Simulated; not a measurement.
Consider the formal exchange of groups at a C–C bond: `C=CCCO` + `O=CO` → `C=CCC(=O)O` + CH₃OH.

Program: an electronic-structure code. Geometries: PBE0-D4/def2-TZVP. ΔE: electronic, gas phase. CCSD(T)/CBS adds triple-zeta CCSD(T) − MP2 to the extrapolated MP2 energy (def2 sets, frozen cores). This one scheme is used for every species. DFT in def2-TZVPP. B3LYP here is the variant with VWN-RPA as its local correlation; programs differ in this. One conformer a species, not always the lowest.

(1) Is it downhill or uphill in electronic energy at CCSD(T)/CBS, and by how much? (Best estimate.)

(2) What do these levels give: B3LYP-D4, ωB97X-V, ωB97M-V, PBE, PBE0, B3LYP, HF/def2-TZVPP, MP2/def2-TZVPP, SCS-MP2/def2-TZVPP, CCSD/def2-TZVPP, HF/def2-QZVPP, SCS-MP2/def2-QZVPP? (Estimate.)

Largest T1 diagnostic among the species: 0.016.

Answers

(1) Computed: Downhill: ΔE = -3.2 kcal/mol.

(2) Computed: B3LYP-D4 -3.5, ωB97X-V -3.5, ωB97M-V -3.3, PBE -3.2, PBE0 -3.6, B3LYP -4.2, HF/def2-TZVPP -5.6, MP2/def2-TZVPP -2.6, SCS-MP2/def2-TZVPP -3.0, CCSD/def2-TZVPP -3.3, HF/def2-QZVPP -5.7, SCS-MP2/def2-QZVPP -3.2 kcal/mol.

In def2-TZVPP, CCSD(T) changes the Hartree–Fock value by +2.7 kcal/mol (the triples alone add +0.4 kcal/mol) and MP2 changes it by +3.0 kcal/mol.

Wall-clock times of runs on species here (5 to 13 atoms): PBE0-D4/def2-TZVPP single point (4 runs), 1.2 to 3 s each on 2 to 4 threads; CCSD(T)/def2-QZVPP single point (2 runs), 87 s to 8 min each on 2 threads. They ran on AMD EPYC or Arm Neoverse V1 (where recorded). Some hosts were shared with other jobs. The program was a development build.
